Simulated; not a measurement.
# Nudged elastic band run: CH$_{5}$OPS

Input file:

```yaml
crystal:
  periodic: [false, false, false]
  atoms:
    - { symbol: O, position_ang: [-0.354424, 0.487461, -1.498174] }
    - { symbol: C, position_ang: [0.632174, 0.744821, -0.572855] }
    - { symbol: S, position_ang: [1.370009, -0.732868, 0.249033] }
    - { symbol: P, position_ang: [-0.233517, -1.518078, 1.380814] }
    - { symbol: H, position_ang: [-1.145346, 0.192781, -1.031893] }
    - { symbol: H, position_ang: [0.309385, 1.432996, 0.230849] }
    - { symbol: H, position_ang: [1.483858, 1.199287, -1.101489] }
    - { symbol: H, position_ang: [-1.247099, -1.55066, 0.366835] }
    - { symbol: H, position_ang: [-0.726541, -0.30204, 1.95968] }
basis:
  gaussian: { orbitals: def2-SVP }
hamiltonian:
  xc: pbe0
neb:
  order_check: false
  images: 9
  f_tol: 0.05
  max_iterations: 60
  initial_path: idpp
  optimiser: fire
  climbing: immediate
  final_atoms:
    - { symbol: O, position_ang: [-0.67232458, 0.5860398, -1.1987235] }
    - { symbol: C, position_ang: [0.50374344, 0.76286124, -0.49596964] }
    - { symbol: S, position_ang: [1.25598293, -0.78309437, 0.15138887] }
    - { symbol: P, position_ang: [-0.2629399, -1.56751008, 1.41313709] }
    - { symbol: H, position_ang: [-0.49271035, -0.00411741, -1.94095563] }
    - { symbol: H, position_ang: [0.28834328, 1.43452988, 0.34839525] }
    - { symbol: H, position_ang: [1.31696428, 1.20991308, -1.09986712] }
    - { symbol: H, position_ang: [-1.37197806, -1.26674803, 0.56435023] }
    - { symbol: H, position_ang: [-0.47658203, -0.41817411, 2.24104446] }
```

Launched with:

```bash
$ dft run input.yaml --threads 1 --pin off --max-ram 2048MiB --backend cpu --events-out ev --progress --plain --runs-dir out
```

Output, in part (warnings, iteration lines, the closing report on the highest movable image, with atoms numbered from 0):

```
NEB end point (image 0): max|allowed force component| = 5.792e-3 eV/Å (the criterion of neb.relax_end_points is 1.000e-2)
NEB end point (image 10): max|allowed force component| = 7.745e-3 eV/Å (the criterion of neb.relax_end_points is 1.000e-2)
NEB iter   1: max|band force component| = 8.395e-1 eV/Å  barrier→ = 0.2203 eV  barrier← = 0.3063 eV  CI = image 5  Δτ_max = 0.0139 Å  (295 SCF iters)
NEB iter   2: max|band force component| = 6.904e-1 eV/Å  barrier→ = 0.1918 eV  barrier← = 0.2778 eV  CI = image 5  Δτ_max = 0.0187 Å  (247 SCF iters)
NEB iter   3: max|band force component| = 6.035e-1 eV/Å  barrier→ = 0.1655 eV  barrier← = 0.2516 eV  CI = image 5  Δτ_max = 0.0237 Å  (243 SCF iters)
NEB iter   4: max|band force component| = 5.121e-1 eV/Å  barrier→ = 0.1399 eV  barrier← = 0.2259 eV  CI = image 5  Δτ_max = 0.0262 Å  (245 SCF iters)
NEB iter   5: max|band force component| = 3.820e-1 eV/Å  barrier→ = 0.1251 eV  barrier← = 0.2111 eV  CI = image 5  Δτ_max = 0.0064 Å  (246 SCF iters)
NEB iter   6: max|band force component| = 2.443e-1 eV/Å  barrier→ = 0.1178 eV  barrier← = 0.2038 eV  CI = image 5  Δτ_max = 0.0102 Å  (227 SCF iters)
NEB iter   7: max|band force component| = 2.241e-1 eV/Å  barrier→ = 0.1112 eV  barrier← = 0.1972 eV  CI = image 5  Δτ_max = 0.0142 Å  (237 SCF iters)
NEB iter   8: max|band force component| = 2.363e-1 eV/Å  barrier→ = 0.1044 eV  barrier← = 0.1904 eV  CI = image 5  Δτ_max = 0.0174 Å  (239 SCF iters)
NEB iter   9: max|band force component| = 2.818e-1 eV/Å  barrier→ = 0.0990 eV  barrier← = 0.1851 eV  CI = image 5  Δτ_max = 0.0045 Å  (234 SCF iters)
NEB iter  10: max|band force component| = 2.064e-1 eV/Å  barrier→ = 0.0962 eV  barrier← = 0.1822 eV  CI = image 5  Δτ_max = 0.0058 Å  (208 SCF iters)
NEB iter  11: max|band force component| = 1.604e-1 eV/Å  barrier→ = 0.0934 eV  barrier← = 0.1795 eV  CI = image 5  Δτ_max = 0.0030 Å  (206 SCF iters)
NEB iter  12: max|band force component| = 1.283e-1 eV/Å  barrier→ = 0.0921 eV  barrier← = 0.1781 eV  CI = image 5  Δτ_max = 0.0023 Å  (208 SCF iters)
NEB iter  13: max|band force component| = 1.219e-1 eV/Å  barrier→ = 0.0912 eV  barrier← = 0.1772 eV  CI = image 5  Δτ_max = 0.0046 Å  (189 SCF iters)
NEB iter  14: max|band force component| = 1.357e-1 eV/Å  barrier→ = 0.0896 eV  barrier← = 0.1756 eV  CI = image 5  Δτ_max = 0.0072 Å  (193 SCF iters)
NEB iter  15: max|band force component| = 1.020e-1 eV/Å  barrier→ = 0.0874 eV  barrier← = 0.1734 eV  CI = image 5  Δτ_max = 0.0087 Å  (199 SCF iters)
NEB iter  16: max|band force component| = 8.691e-2 eV/Å  barrier→ = 0.0850 eV  barrier← = 0.1710 eV  CI = image 5  Δτ_max = 0.0101 Å  (204 SCF iters)
NEB iter  17: max|band force component| = 1.066e-1 eV/Å  barrier→ = 0.0826 eV  barrier← = 0.1686 eV  CI = image 5  Δτ_max = 0.0117 Å  (205 SCF iters)
NEB iter  18: max|band force component| = 5.252e-2 eV/Å  barrier→ = 0.0805 eV  barrier← = 0.1665 eV  CI = image 5  Δτ_max = 0.0135 Å  (204 SCF iters)
NEB iter  19: max|band force component| = 8.097e-2 eV/Å  barrier→ = 0.0788 eV  barrier← = 0.1648 eV  CI = image 5  Δτ_max = 0.0143 Å  (205 SCF iters)
NEB iter  20: max|band force component| = 1.731e-1 eV/Å  barrier→ = 0.0780 eV  barrier← = 0.1640 eV  CI = image 5  Δτ_max = 0.0040 Å  (228 SCF iters)
NEB iter  21: max|band force component| = 2.558e-1 eV/Å  barrier→ = 0.0780 eV  barrier← = 0.1640 eV  CI = image 5  Δτ_max = 0.0015 Å  (192 SCF iters)
NEB iter  22: max|band force component| = 1.134e-1 eV/Å  barrier→ = 0.0779 eV  barrier← = 0.1639 eV  CI = image 5  Δτ_max = 0.0021 Å  (180 SCF iters)
NEB iter  23: max|band force component| = 9.978e-2 eV/Å  barrier→ = 0.0778 eV  barrier← = 0.1639 eV  CI = image 5  Δτ_max = 0.0001 Å  (188 SCF iters)
NEB iter  24: max|band force component| = 8.607e-2 eV/Å  barrier→ = 0.0778 eV  barrier← = 0.1638 eV  CI = image 5  Δτ_max = 0.0003 Å  (161 SCF iters)
NEB iter  25: max|band force component| = 6.085e-2 eV/Å  barrier→ = 0.0778 eV  barrier← = 0.1638 eV  CI = image 5  Δτ_max = 0.0003 Å  (162 SCF iters)
NEB iter  26: max|band force component| = 2.840e-2 eV/Å  barrier→ = 0.0778 eV  barrier← = 0.1638 eV  CI = image 5  Δτ_max = 0.0410 Å  (167 SCF iters)
NEB iter  27: max|band force component| = 7.017e-2 eV/Å  barrier→ = 0.0757 eV  barrier← = 0.1617 eV  CI = image 5  Δτ_max = 0.0999 Å  (27 SCF iters)
NEB iter  28: max|band force component| = 2.153e-1 eV/Å  barrier→ = 0.0770 eV  barrier← = 0.1630 eV  CI = image 5  Δτ_max = 0.0505 Å  (248 SCF iters)
NEB iter  29: max|band force component| = 1.349e-1 eV/Å  barrier→ = 0.0739 eV  barrier← = 0.1599 eV  CI = image 5  Δτ_max = 0.0394 Å  (251 SCF iters)
NEB iter  30: max|band force component| = 1.157e-1 eV/Å  barrier→ = 0.0729 eV  barrier← = 0.1590 eV  CI = image 5  Δτ_max = 0.0280 Å  (255 SCF iters)
NEB iter  31: max|band force component| = 6.154e-2 eV/Å  barrier→ = 0.0729 eV  barrier← = 0.1589 eV  CI = image 5  Δτ_max = 0.0088 Å  (223 SCF iters)
NEB iter  32: max|band force component| = 1.773e-2 eV/Å  barrier→ = 0.0728 eV  barrier← = 0.1588 eV  CI = image 5  Δτ_max = 0.0000 Å  (444 SCF iters)
Total energy: -23269.84057519 eV, -855.1508682737 hartree
Atom 0 at    -0.403070     0.544965    -1.555248 Å, force    -0.007495     0.006609    -0.010352 eV/Å
Atom 1 at     0.586814     0.731569    -0.600453 Å, force     0.001500    -0.005570     0.005608 eV/Å
Atom 2 at     1.223977    -0.799001     0.164999 Å, force     0.000632     0.003885    -0.003679 eV/Å
Atom 3 at    -0.313021    -1.386701     1.511517 Å, force    -0.004752    -0.001870    -0.003634 eV/Å
Atom 4 at    -0.747365    -0.350691    -1.475333 Å, force     0.005312    -0.004678     0.006567 eV/Å
Atom 5 at     0.250056     1.396937     0.216204 Å, force    -0.001466     0.000164    -0.001239 eV/Å
Atom 6 at     1.476058     1.190056    -1.068004 Å, force     0.002859    -0.000632     0.001765 eV/Å
Atom 7 at    -1.444619    -1.249896     0.644432 Å, force     0.002436     0.001614     0.002959 eV/Å
Atom 8 at    -0.540331    -0.123539     2.144685 Å, force     0.000974     0.000480     0.002005 eV/Å
Dipole moment:    -0.185396     0.084550     0.139606 e Å
```

The forces met the threshold. The band force fell under the threshold earlier too, but the program's further tests of the path sent the band on. Another band between the same ends (9 images) ends at a top of the same energy, where a vibrational analysis finds 1 clearly imaginary mode.

Final band (atoms are numbered from 1 in the order of the input):

```tsv
image	path coordinate (Å)	energy (kcal/mol)	dihedral H5–O1–C2–S3 (°)
0	0.00	0.0	71
1	0.22	0.0	69
2	0.44	0.2	65
3	0.66	0.5	55
4	0.89	1.2	36
5	1.11	1.7	15
6	1.28	1.3	-2
7	1.44	0.2	-19
8	1.61	-1.1	-35
9	1.78	-1.8	-49
10	1.95	-2.0	-59
```

Time of the run: 6.5 min on 1 thread of AMD EPYC 9R45 96-Core Processor (Zen 5) (shared host), peak memory 0.21 GiB.
